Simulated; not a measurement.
Reaction (substitution at a C–S bond): `OC(S)SS` + NH₃ → `NC(O)SS` + H₂S

Isolated molecules relaxed with PBE0-D4/def2-TZVP; ΔE leaves out vibrations. CCSD(T)/CBS is the MP2 limit (def2-TZVPP, def2-QZVPP) plus CCSD(T) − MP2 in def2-TZVPP, frozen cores. This one scheme is used for every species. DFT in def2-TZVPP. One conformer a species, not always the lowest.

| level | ΔE (kcal/mol) | difference from CCSD(T)/CBS |
| --- | --- | --- |
| B97M-V | -0.7 | -0.8 |
| PBE0-D4 | -0.5 | -0.6 |
| r2SCAN0-D4 | -1.0 | -1.1 |
| PBE | 0.0 | -0.1 |
| r2SCAN | -0.4 | -0.5 |
| PBE0 | -1.0 | -1.1 |
| r2SCAN0 | -1.2 | -1.3 |
| HF/def2-TZVPP | -4.5 | -4.6 |
| HF/def2-QZVPP | -4.5 | -4.6 |
| MP2/CBS(def2) | 1.6 | 1.5 |
| CCSD(T)/CBS | 0.1 | 0 |

Largest T1 diagnostic among the species: 0.013.

The D4 term adds +1.1 kcal/mol with B3LYP and +0.5 kcal/mol with PBE0; it sums over pairs of atoms, weighted by their polarisabilities, and B3LYP, whose exchange is more repulsive, gets the larger term. Leaving LDA and LC-ωPBE aside and taking each functional with its dispersion term where it has one, the values, not all of them listed here, spread over 3.0 kcal/mol, from CAM-B3LYP-D4 to revPBE-D4. LDA lies −1.3 kcal/mol from PBE without D4. At CCSD(T), def2-SVP lies −5.5 kcal/mol from the extrapolated value and def2-TZVPP −1.3 kcal/mol.

CCSD(T)/CBS has its own doubt, a few kJ/mol and more with outer-core shells, so smaller differences from it don't rank the levels.

B3LYP here is the variant with VWN-RPA as its local correlation; programs differ in this.

Wall times of runs on species here (3 to 10 atoms): revPBE-D4/def2-TZVPP single point (4 runs), 0.15 to 9 s each on 2 to 4 threads; CAM-B3LYP-D4/def2-TZVPP single point (4 runs), 0.25 to 16 s each on 2 to 4 threads; CCSD(T)/def2-QZVPP single point (2 runs), 8 to 10 s each on 2 threads; PBE0-D4/def2-TZVP vibrational analysis (4 runs), 2.9 s to 6.7 min each on 2 to 4 threads. They ran on AMD EPYC 7R13 or Arm Neoverse V2 (where recorded). Some hosts were shared, so the times are rough. The program was a development build.
